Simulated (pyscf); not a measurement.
PySCF, gas phase, ωB97X-D3(BJ)/def2-SVP geometries. Correlated levels are frozen-core, on RHF or UHF. ΔMP2 is the change of the MP2 total energy from the triple- to the quadruple-zeta basis.

### Question
PBE/def2-TZVP puts the barrier of HC≡C–CH=O (SMILES C#CC=O) → C₃H₂O (SMILES O=c1cc1) (rearrangement; singlet surface; C–H broken, C–C, C–H formed) at 54.0 kcal/mol and the reaction energy at -0.3 kcal/mol, from the reactant's lowest minimum found. What do M06-2X/def2-TZVP, ωB97M-D3(BJ)/def2-TZVP, CCSD(T)/def2-TZVPP + ΔMP2(QZVPP) give on the same structures?

### Answer
M06-2X: ΔE‡ = 66.1 kcal/mol, ΔE = +0.6 kcal/mol; ωB97M-D3(BJ): ΔE‡ = 64.7 kcal/mol, ΔE = +2.7 kcal/mol; CCSD(T): ΔE‡ = 68.5 kcal/mol, ΔE = +6.4 kcal/mol. PBE's barrier lies under all of them, by 10.7 to 14.5 kcal/mol. Its reaction energy lies under all of them, by 0.9 to 6.7 kcal/mol. Low barriers are usual for a GGA, whose delocalisation error favours stretched bonds. One saddle was located; it need not be the lowest between these sides. The CCSD(T) − MP2 part came from the unnamed code, without density fitting, on the same reference.
